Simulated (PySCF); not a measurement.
Compound: 1-chlorocyclopentene, C5H7Cl.
Numbering: `[Cl:1][C:2]1=[CH:3][CH2:4][CH2:5][CH2:6]1` (hydrogens: H7 on C3; H8, H9 on C4; H10, H11 on C5; H12, H13 on C6)

Cartesian coordinates in Å at the PBE0-D3(BJ)/def2-TZVP level; atoms count from 1:
```xyz
13
C5H7Cl angstrom
Cl     2.164    1.941   -0.691
C      0.866    0.901   -0.261
C     -0.246    1.266    0.364
C     -1.177    0.099    0.505
C     -0.288   -1.111    0.157
C      0.892   -0.545   -0.647
H     -0.478    2.273    0.683
H     -2.021    0.200   -0.189
H     -1.608    0.020    1.507
H     -0.828   -1.890   -0.381
H      0.090   -1.554    1.081
H      0.752   -0.642   -1.730
H      1.845   -1.022   -0.406
```

All values: wB97X-D/pcSseg-2 (PySCF, non-relativistic), on one gas-phase PBE0-D3(BJ)/def2-TZVP geometry that isn't relaxed in the solvent. The solvent is an IEF-PCM continuum (cavity from Bondi-type radii × 1.2). Only the electrostatic response of the medium enters.

Gas phase at wB97X-D/pcSseg-2: HOMO -8.64 eV, LUMO 2.02 eV, dipole 1.95 D.

Question: What does the continuum do to the energy, the frontier levels and the dipole at wB97X-D/pcSseg-2 in chloroform?

Answer: 
```
   solvent      ε  E(solvent) − E(gas) (kJ/mol)  polarisation term (kJ/mol)  distortion of the solute (kJ/mol)  HOMO (eV)  LUMO (eV)  dipole (D)
chloroform  4.711                         -6.39                       -7.11                               0.72      -8.61       2.08        2.41
```

The first energy column is the sum of the next two and covers electrostatics alone.

Question: Which radius a makes the point-dipole formula ΔE = −[(ε − 1)/(2ε + 1)]·μ²/a³ give the value in chloroform, with the gas-phase dipole?

Answer: μ = 0.768 au and |ΔE| = 0.00243 Eh give a = 2.34 Å; the farthest nucleus lies 2.99 Å from the centroid of the nuclei, so such a sphere wouldn't even hold the nuclei. The formula assumes a rigid point dipole at the centre of a sphere.

Question: Give the dipole vector in the frame of the coordinates (D, pointing from negative to positive charge), gas and chloroform.

Answer: Gas (-1.42, -1.29, 0.35), solvent (-1.77, -1.57, 0.43). Its length changes by +23 % and its direction by less than 1°.

The pairwise dispersion term of wB97X-D wasn't added to the energies; at a given geometry it leaves orbitals and properties as they are.

Cost: of two timed runs behind this (wB97X-D/pcSseg-2 NMR shielding; inputs of 13 atoms), the shorter took 95 s of wall time and the longer 98 s, on one thread of Arm Neoverse N1. The hosts were shared with other jobs, which can slow a run.
